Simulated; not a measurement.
# C4H8O (tetrahydrofuran): r2SCAN0/6-31G(d) (spherical functions)

Aim: the vertical ionisation energy of C4H8O (tetrahydrofuran) at r2SCAN0/6-31G* (spherical functions), from 2 runs. 

Program for the calculation: unnamed code.

47 further runs of the same task are left out: 47 set aside as unsound or not needed. Runs told in other sessions of the task aren't counted.

## (1) The structure to begin with

C4H8O: 13 atoms, total charge 0, spin state singlet. As SMILES, `C1CCOC1`. The shape is that of a PBE0-D4/def2-TZVP optimisation. This is one conformer, not always the lowest.

Bond lengths: C1–C2 1.523 Å, C2–C3 1.520 Å, C3–O4 1.420 Å, C1–C5 1.520 Å, O4–C5 1.420 Å, C1–H6 1.091 Å, C1–H7 1.094 Å, C2–H8 1.091 Å, C2–H9 1.094 Å, C3–H10 1.093 Å, C3–H11 1.098 Å, C5–H12 1.093 Å, C5–H13 1.098 Å. Some angles: C1–C2–C3 101.4°, C2–C1–C5 101.4°, C2–C3–O4 106.3°, C3–O4–C5 110.0°, C1–C5–O4 106.3°, C1–C2–H8 113.7°, C1–C2–H9 110.3°, C3–C2–H8 112.8°, C3–C2–H9 110.4°, C2–C1–H6 113.7°.

## (2) The energy at r2SCAN0/6-31G(d) (spherical functions)

File job.yaml:

```yaml
crystal:
  periodic: [false, false, false]
  atoms:
    - {symbol: C, position_ang: [-0.782950, 0.641660, 0.343720]}
    - {symbol: C, position_ang: [-0.186440, -0.683620, 0.800510]}
    - {symbol: C, position_ang: [0.532690, -1.139000, -0.459130]}
    - {symbol: O, position_ang: [0.953930, 0.041290, -1.126760]}
    - {symbol: C, position_ang: [0.323430, 1.176090, -0.551550]}
    - {symbol: H, position_ang: [-1.026680, 1.317900, 1.164350]}
    - {symbol: H, position_ang: [-1.693370, 0.467510, -0.236840]}
    - {symbol: H, position_ang: [-0.930580, -1.402640, 1.146090]}
    - {symbol: H, position_ang: [0.529740, -0.517830, 1.610350]}
    - {symbol: H, position_ang: [1.409050, -1.759740, -0.253660]}
    - {symbol: H, position_ang: [-0.142230, -1.707370, -1.113280]}
    - {symbol: H, position_ang: [-0.045950, 1.819240, -1.354950]}
    - {symbol: H, position_ang: [1.059360, 1.746510, 0.031140]}
basis:
  gaussian: {orbitals: 6-31G_st_-spherical.json}
hamiltonian: {xc: {name: r2SCAN0}}
accuracy: high
output: {orbitals: {seedname: orbitals}}
```

The basis set 6-31G* is read from a file made from the Basis Set Exchange's data (not shown).

Command:

```console
$ dft run job.yaml --threads 1 --pin off --max-ram 3480MiB --events-out events.jsonl --progress --plain --runs-dir runs
```

The program printed:

```text
Warning: RAYON_NUM_THREADS=1 ignored (pool sized by the plan → 1); use --threads N
Functional definition: r2SCAN0
  name "r2SCAN0"
  parameter a = 0.25
  parameter k0 = 0.174
  parameter k1 = 0.065
  parameter a1 = 4.9479
  exchange = (1 - a)*r2scan_x(k0 = k0, k1 = k1, a1 = a1) + a*exact_x
  correlation = r2scan_c
2212 factors; integrals over basis functions are off by at most 3.6e-9 eV
mean field evaluation 1: about -6316.2837 eV, gradient 4.2e1 eV
mean field evaluation 2: about -6316.0661 eV, gradient 4.5e1 eV
mean field evaluation 4: about -6320.3765 eV, gradient 1.9e0 eV
mean field evaluation 8: about -6320.7535 eV, gradient 1.5e-1 eV
mean field evaluation 16: about -6320.7536 eV, gradient 4.1e-6 eV
mean field -6320.75355371 eV, -232.2834087380 hartree, gradient 2.3e-8 eV, S^2 0.000000; 0 other end points of the search recorded, 0 dependent functions left out
reference -6320.75355414 eV, -232.2834087538 hartree; 20, 20 occupied and 66, 66 virtual orbitals, 2212 factors
Total energy: -6320.75355414 eV, -232.2834087538 hartree
```

Wall time 8.1 s (1 thread of Intel Xeon 6975P-C (Granite Rapids), shared host); peak memory 0.38 GiB.

## (3) The doublet cation at the same level

File run.yaml:

```yaml
crystal:
  periodic: [false, false, false]
  atoms:
    - {symbol: C, position_ang: [-0.782950, 0.641660, 0.343720]}
    - {symbol: C, position_ang: [-0.186440, -0.683620, 0.800510]}
    - {symbol: C, position_ang: [0.532690, -1.139000, -0.459130]}
    - {symbol: O, position_ang: [0.953930, 0.041290, -1.126760]}
    - {symbol: C, position_ang: [0.323430, 1.176090, -0.551550]}
    - {symbol: H, position_ang: [-1.026680, 1.317900, 1.164350]}
    - {symbol: H, position_ang: [-1.693370, 0.467510, -0.236840]}
    - {symbol: H, position_ang: [-0.930580, -1.402640, 1.146090]}
    - {symbol: H, position_ang: [0.529740, -0.517830, 1.610350]}
    - {symbol: H, position_ang: [1.409050, -1.759740, -0.253660]}
    - {symbol: H, position_ang: [-0.142230, -1.707370, -1.113280]}
    - {symbol: H, position_ang: [-0.045950, 1.819240, -1.354950]}
    - {symbol: H, position_ang: [1.059360, 1.746510, 0.031140]}
basis:
  gaussian: {orbitals: 6-31G_st_-spherical.json}
total_charge: 1
magnetization: {spin_polarized: true, initial_magnetization: 1}
hamiltonian: {xc: {name: r2SCAN0}}
accuracy: high
output: {orbitals: {seedname: orbitals}}
```

The basis set 6-31G* is read from a file made from the Basis Set Exchange's data (not shown).

Command:

```console
$ dft run run.yaml --threads 1 --pin off --max-ram 3480MiB --events-out events.jsonl --progress --plain --runs-dir runs
```

The program printed:

```text
Warning: RAYON_NUM_THREADS=1 ignored (pool sized by the plan → 1); use --threads N
[... 8 set-up lines as earlier in the session ...]
2212 factors; integrals over basis functions are off by at most 3.6e-9 eV
mean field evaluation 1: about -6303.4785 eV, gradient 4.0e1 eV
mean field evaluation 2: about -6303.3190 eV, gradient 4.2e1 eV
mean field evaluation 4: about -6311.1330 eV, gradient 3.9e0 eV
mean field evaluation 8: about -6311.5594 eV, gradient 3.2e-1 eV
mean field evaluation 16: about -6311.5605 eV, gradient 8.4e-4 eV
mean field evaluation 32: about -6311.5605 eV, gradient 5.0e-8 eV
mean field -6311.56051397 eV, -231.9455707592 hartree, gradient 5.0e-8 eV, S^2 0.756963; 0 other end points of the search recorded, 0 dependent functions left out
reference -6311.56051483 eV, -231.9455707907 hartree; 20, 19 occupied and 66, 67 virtual orbitals, 2212 factors
Total energy: -6311.56051483 eV, -231.9455707907 hartree
```

Wall time 16 s (1 thread of Intel Xeon 6975P-C (Granite Rapids), shared host); peak memory 0.62 GiB.

## (4) Results

Level: r2SCAN0/6-31G* (spherical functions).

```
                                          quantity          value
                       singlet C4H8O: total energy  -232.28341 Eh
                        singlet C4H8O: HOMO energy       -7.01 eV
                        singlet C4H8O: LUMO energy        3.04 eV
                      singlet C4H8O: HOMO–LUMO gap       10.05 eV
                      doublet cation: total energy  -231.94557 Eh
doublet cation: HOMO energy (highest over α and β)      -15.09 eV
 doublet cation: LUMO energy (lowest over α and β)      -11.25 eV
                              doublet cation: ⟨S²⟩          0.757
vertical ionisation energy (to the doublet cation)       9.193 eV
```

The vertical ionisation energy comes to 9.19 eV (212 kcal/mol). −ε(HOMO) before ionisation, 7.01 eV, is 2.19 eV below this ionisation energy.
